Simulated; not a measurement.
A nudged elastic band was laid between two geometries of AlClFH + H2 (6 atoms, charge 0, multiplicity 1).

All numbers below come from RKS revPBE-D4/def2-SVP.

```
movable images  : 9
climbing image  : yes
spring          : 5.0 eV/Å²
optimiser       : quadratic models (default)
start path      : through a guess of the saddle point
force threshold : 0.05 eV/Å
iteration limit : 60
end points      : relaxed
```

Image 0:

```xyz
6
Properties=species:S:1:pos:R:3
Al 0.025 0.134 0.237
Cl -0.055 0.741 2.265
H 1.377 0.081 -0.578
F -1.437 -0.065 -0.571
H 0.000 -2.201 0.513
H 0.122 -1.955 1.234
```

Image 10:

```xyz
6
Properties=species:S:1:pos:R:3
Al 0.371 -0.815 -0.103
Cl 0.029 -0.033 2.386
H 1.345 0.287 -0.708
F -1.313 -0.354 -0.067
H 0.633 -2.378 0.026
H -1.032 0.028 1.566
```

Problem. Which bonds break or form, and what moves?

Solution. Bonds broken: Al1–Cl2, H5–H6. Bonds formed: Al1–H5, Cl2–H6. AlClFH + H2 becomes AlClFH3.

Problem. Give the energies along the band, and the barrier.

Solution. The run converged. The highest image is number 5 of 0 to 10, 124.8 kJ/mol above the first end and 17.3 kJ/mol above the last; the last end lies 107.6 kJ/mol above the first. A vibrational analysis at the climbing image gives one clearly imaginary mode, 172i cm⁻¹: a first-order saddle point. The orbitals stay closed-shell, which can raise the energy where a bond breaks towards radicals; this wasn't checked here.

```
image  path coordinate (Å)  energy (kJ/mol)  Al1–Cl2 (Å)  H5–H6 (Å)  Al1–H5 (Å)
    0                 0.00              0.0         2.12       0.77        2.35
    1                 0.33              3.9         2.13       0.78        2.24
    2                 0.67             23.0         2.17       0.80        2.05
    3                 1.00             70.3         2.27       0.90        1.84
    4                 1.33            118.0         2.42       1.20        1.71
    5                 1.67            124.8         2.60       1.59        1.64
    6                 2.29            121.2         2.69       2.35        1.60
    7                 2.91            119.3         2.70       2.97        1.60
    8                 3.53            118.5         2.70       3.34        1.60
    9                 4.15            113.7         2.70       3.46        1.59
   10                 4.77            107.6         2.63       3.31        1.59
```

Problem. What is the geometry of the highest image?

Solution. 
```xyz
6
Properties=species:S:1:pos:R:3
Al 0.064 -0.457 -0.172
Cl -0.041 0.059 2.376
H 1.376 0.255 -0.707
F -1.447 0.039 -0.741
H 0.086 -1.960 0.477
H -0.007 -1.202 1.867
```

Problem. What are the harmonic wavenumbers there?

Solution. 172i, 121, 271, 417, 556, 635, 777, 836, 858, 1714, 1933, 2223 cm⁻¹.

The run took 3.3 min on 1 thread of Arm Neoverse V1 (shared host), peak memory 0.11 GiB.
